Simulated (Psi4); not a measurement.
# H3O+ (oxonium) at PBE/def2-TZVP (sweep point 3)

Aim: the vertical ionisation energy of H3O+ (oxonium) at PBE/def2-TZVP (sweep point 3), from 2 runs. 

The results are computed with Psi4 1.11.

4 further runs of the same task are left out: 4 set aside as unsound or not needed.

## 1. The structure to begin with

H3O+ has 4 atoms, charge +1, and is taken as a singlet. SMILES: `[OH3+]`. Geometry: relaxed at GFN2-xTB.

Bond lengths: O1–H2 0.983 Å, O1–H3 0.983 Å, O1–H4 0.984 Å. Angles: H2–O1–H3 112.0°, H2–O1–H4 112.0°, H3–O1–H4 112.0°.

## 2. The energy at PBE/def2-TZVP (sweep point 3)

calc.dat reads:

```
memory 1600 mb

molecule system {
  1 1
  O      0.37048081    -0.11531109    -0.10752542
  H      0.40483603     1.73748979     0.03112379
  H     -0.78123168    -0.69281139    -1.44692550
  H      0.00591484    -0.92936731     1.52334602
  units bohr
  symmetry c1
}

set {
  reference rks
  puream true
  scf_type pk
  dft_radial_points 99
  dft_spherical_points 590
  d_convergence 0.0001
  e_convergence 0.0001
}

e_tot, wfn = energy('pbe/def2-TZVP', return_wfn=True)
```

The run is started by

```console
$ psi4 calc.dat calc.out -n 1
```

calc.out:

```text
[...]
  Running in c1 symmetry.
[...]
  Nuclear repulsion =   13.886771319558083
[...]
  Multiplicity = 1
[...]
  Nalpha       = 5
  Nbeta        = 5
[...]
    Number of basis functions: 49
[...]
   @RKS iter   1:   -76.54734660418129    2.22590e-01   1.19558e-02 DIIS/ADIIS
[...]
   @RKS iter   4:   -76.65142352451252   -4.36025e-05   7.20370e-05 DIIS
[...]
    Orbital Energies [Eh]
    ---------------------
    Doubly Occupied:
       1A    -19.183238     2A     -1.360814     3A     -0.881379
       4A     -0.881278     5A     -0.685499
[...]
  @RKS Final Energy:   -76.65142352451252
   => Energetics <=
    Nuclear Repulsion Energy =             13.8867713195580826
    One-Electron Energy =                -128.4237560877928672
    Two-Electron Energy =                  47.2109772279388693
    DFT Exchange-Correlation Energy =      -9.3254159842166118
    Empirical Dispersion Energy =           0.0000000000000000
    VV10 Nonlocal Energy =                  0.0000000000000000
    Total Energy =                        -76.6514235245125235
[...]
 Multipole Moments:
 ------------------------------------------------------------------------------------
     Multipole            Electronic (a.u.)      Nuclear  (a.u.)        Total (a.u.)
 ------------------------------------------------------------------------------------
 L = 1.  Multiply by 2.5417464519 to convert [e a0] to [Debye]
 Dipole X            :          0.0074163           -0.6180902           -0.6106739
 Dipole Y            :         -0.0023126            0.1923788            0.1900662
 Dipole Z            :         -0.0021485            0.1793975            0.1772490
 Magnitude           :                                                    0.6636754
[...]
```

Run time: 2.2 s. Hardware: 1 thread of AMD EPYC 9R45 (Zen 5), shared host; peak memory 0.54 GiB.

## 3. Doublet [H3O]2+, same level

input.inp reads:

```
memory 1600 MB

molecule system {
  2 2
  O      0.37048081    -0.11531109    -0.10752542
  H      0.40483603     1.73748979     0.03112379
  H     -0.78123168    -0.69281139    -1.44692550
  H      0.00591484    -0.92936731     1.52334602
  units au
  symmetry c1
}

set basis def2-TZVP
set reference uks
set puream true
set scf_type pk
set dft_radial_points 99
set dft_spherical_points 590
set d_convergence 0.0001
set e_convergence 0.0001
set maxiter 150

energy("pbe")
print_variables()
```

The run is started by

```console
$ psi4 -i input.inp -o input.out -n 1
```

input.out:

```text
[...]
  Running in c1 symmetry.
[...]
  Nuclear repulsion =   13.886771319558083
[...]
  Multiplicity = 2
[...]
  Nalpha       = 5
  Nbeta        = 4
[...]
    Number of basis functions: 49
[...]
   @UKS iter   1:   -75.73029965513504    1.03964e+00   3.05400e-03 DIIS/ADIIS
[...]
   @UKS iter   5:   -75.73971495931578   -3.83106e-06   1.55078e-05 DIIS
[...]
   @S^2 Observed:                7.522376647E-01
[...]
    Orbital Energies [Eh]
    ---------------------
    Alpha Occupied:
       1A    -19.783623     2A     -1.896511     3A     -1.377483
       4A     -1.377377     5A     -1.286559
    Alpha Virtual:
       6A     -0.641992     7A     -0.564995     8A     -0.564845
       9A     -0.309311    10A     -0.309308    11A     -0.308168
      12A     -0.244198    13A     -0.082830    14A     -0.082789
      15A     -0.040405    16A      0.240111    17A      0.240164
      18A      0.626902    19A      0.717715    20A      0.717740
      21A      0.800025    22A      1.006763    23A      1.006778
      24A      1.079435    25A      1.348700    26A      1.395231
[...]
  @UKS Final Energy:   -75.73971495931578
   => Energetics <=
    Nuclear Repulsion Energy =             13.8867713195580826
    One-Electron Energy =                -122.8392535805721479
    Two-Electron Energy =                  42.1517388507224027
    DFT Exchange-Correlation Energy =      -8.9389715490241155
    Empirical Dispersion Energy =           0.0000000000000000
    VV10 Nonlocal Energy =                  0.0000000000000000
    Total Energy =                        -75.7397149593157764
[...]
 Multipole Moments:
 ------------------------------------------------------------------------------------
     Multipole            Electronic (a.u.)      Nuclear  (a.u.)        Total (a.u.)
 ------------------------------------------------------------------------------------
 L = 1.  Multiply by 2.5417464519 to convert [e a0] to [Debye]
 Dipole X            :          0.0423373           -0.6180902           -0.5757530
 Dipole Y            :         -0.0133083            0.1923788            0.1790705
 Dipole Z            :         -0.0121833            0.1793975            0.1672142
 Magnitude           :                                                    0.6257142
[...]
```

It took 3 s on 1 thread of AMD EPYC 9R45 (Zen 5), shared host; peak memory 0.54 GiB.

## 4. What came out

At PBE/def2-TZVP (sweep point 3):

```
                                            quantity         value
                          singlet H3O+: total energy  -76.65142 Eh
                           singlet H3O+: HOMO energy     -18.65 eV
                           singlet H3O+: LUMO energy      -8.17 eV
                         singlet H3O+: HOMO–LUMO gap      10.49 eV
                       doublet [H3O]2+: total energy  -75.73971 Eh
 doublet [H3O]2+: HOMO energy (highest over α and β)     -35.01 eV
  doublet [H3O]2+: LUMO energy (lowest over α and β)     -30.76 eV
                               doublet [H3O]2+: ⟨S²⟩         0.752
vertical ionisation energy (to the doublet dication)     24.809 eV
```

What this shows: Removing an electron at fixed nuclei costs 24.81 eV (2394 kJ/mol). The negative HOMO energy of the first species, 18.65 eV, lies 6.16 eV below that difference.
